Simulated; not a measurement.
Two isomers of C4H6F2: A = `F[C@H]1C[C@@H](F)C1`, B = `C/C=C/C(F)F`.

Computed with an electronic-structure code on PBE0-D4/def2-TZVP structures; ΔE is electronic, products minus reactants. CCSD(T)/CBS is the MP2 limit (def2-TZVPP, def2-QZVPP) plus CCSD(T) − MP2 in def2-TZVPP, frozen cores. DFT in def2-TZVPP. B3LYP here is the variant with VWN-RPA as its local correlation; programs differ in this. One conformer a species, not always the lowest.

Task: Which isomer does CCSD(T)/CBS put lower? Give the gap. (An estimate is asked.)

Result: the program gave: B, by 31.3 kJ/mol.

Task: Give E(B) − E(A) in kJ/mol with B2PLYP, ωB97M-V, B3LYP-D4, r2SCAN-D4, PBE-D4, PBE0-D4, B3LYP. (Estimate.)

Result: the program gave: B2PLYP -39.7, ωB97M-V -25.7, B3LYP-D4 -42.1, r2SCAN-D4 -32.8, PBE-D4 -26.4, PBE0-D4 -19.3, B3LYP -44.4. None reverses the order clearly.

Largest T1 diagnostic: 0.011.

In def2-TZVPP, CCSD(T) changes the Hartree–Fock value by +15.2 kJ/mol (the triples alone add −1.1 kJ/mol) and MP2 changes it by +20.0 kJ/mol. From PBE to PBE0 (25 % exact exchange), in def2-TZVPP and without D4, E(B) − E(A) moves by +7.4 kJ/mol.

Wall-clock times of runs on species here (12 atoms): PBE-D4/def2-TZVPP single point (2 runs), 2.7 to 4.6 s each; CCSD(T)/def2-TZVPP single point (2 runs), 5.3 to 8.3 min each. They ran on 4 threads of Arm Neoverse N1 or Arm Neoverse V1. The hosts were shared, and the program was a development build.
